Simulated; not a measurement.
Input file:

```yaml
crystal:
  periodic: [false, false, false]
  atoms:
    - {symbol: Ge, position_ang: [-0.000021, 0.000203, -0.411070]}
    - {symbol: Cl, position_ang: [-0.000013, 0.000140, -2.619191]}
    - {symbol: H, position_ang: [0.000017, 0.403546, 1.515482]}
    - {symbol: H, position_ang: [0.000017, -0.403889, 1.514779]}
basis:
  gaussian: {orbitals: 6-31G}
magnetization: {spin_polarized: false, initial_magnetization: 1}
hamiltonian: {xc: r2scan}
correlation: {method: fic_mrcisd_q, electrons: valence, active_space: {window: {electrons: 3, orbitals: 3}}}
```

```sh
$ dft run in.yaml --threads 1 --pin off --events-out ev --progress --plain --max-ram 2393MiB
```

Question: One thing in this input was set wrong on purpose, beside settings that are merely unusual. What is the gravest fault, and what does the program do?

Answer: Active space on a functional. How the run ends: refused.
```
Error: invalid value for `correlation.active_space`: it starts from restricted Hartree–Fock orbitals; set hamiltonian.xc: hf without magnetization.spin_polarized
```

Run time: the calculation behind this (4 atoms in its input) lasted 0.03 s of wall time on one thread of Arm Neoverse V1. The host was shared, so the time is rough. The program was a development build.
